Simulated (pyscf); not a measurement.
F–C•(F)–O–Si(F)(F)–F (SMILES F[C](F)O[Si](F)(F)F) -> O=C•–F (SMILES O=[C]F) + F–Si(F)(F)–F (SMILES F[Si](F)(F)F) (elimination; doublet surface; C–F, O–Si broken, F–Si formed). PySCF, gas phase, ωB97X-D3(BJ)/def2-SVP geometries. Energies in eV from the reactant's lowest minimum found.

| level | barrier | reaction energy |
|---|---|---|
| ωB97X-D3(BJ)/def2-TZVP | 1.35 | -0.20 |
| PBE/def2-TZVP | 1.13 | -0.37 |
| r²SCAN/def2-TZVP | 1.20 | -0.20 |
| B3LYP-D3(BJ)/def2-TZVP | 1.32 | -0.34 |
| PBE0-D3(BJ)/def2-TZVP | 1.36 | -0.12 |
| ωB97M-D3(BJ)/def2-TZVP | 1.29 | -0.32 |

The functionals in the table span 0.23 eV in this barrier, from PBE to PBE0-D3(BJ). This is the saddle that the search found; another between the same sides may lie lower.
